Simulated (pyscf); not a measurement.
Thermochemistry of product channels of HO–Si(OH)(OH)–O–CH(F)–F (SMILES O[Si](O)(O)OC(F)F) on the singlet surface, in kcal/mol, from ωB97M-D3(BJ)/def2-TZVP energies (ideal gas, 1 atm, RRHO with modes under 100 cm⁻¹ raised to 100, one conformer, R ln 2 for chiral ones without a mode under 150 cm⁻¹). Optimised with ωB97X-D3(BJ)/def2-SVP in PySCF.

| products | ΔE | ΔH(298 K) | ΔG(600 K) | ΔG(900 K) |
|---|---|---|---|---|
| O=C(F)–F (SMILES O=C(F)F) + HO–SiH(OH)–OH (SMILES O[SiH](O)O) | … | +39.3 | +13.9 | +1.8 |
| HO–Si(OH)(OH)–O–C:–F (SMILES O[Si](O)(O)O[C]F) [singlet] + HF (SMILES F) | +55.2 | +51.3 | +28.7 | … |

Fill in the missing entries.


- O=C(F)–F (SMILES O=C(F)F) + HO–SiH(OH)–OH (SMILES O[SiH](O)O), ΔE: +42.7
- HO–Si(OH)(OH)–O–C:–F (SMILES O[Si](O)(O)O[C]F) [singlet] + HF (SMILES F), ΔG(900 K): +17.0

The channel to O=C(F)–F + HO–SiH(OH)–OH turns favourable between 298 and 1200 K (ΔG from +26.6 kcal/mol to -10.1 kcal/mol).

These are energies of the channels, which say nothing of barriers.
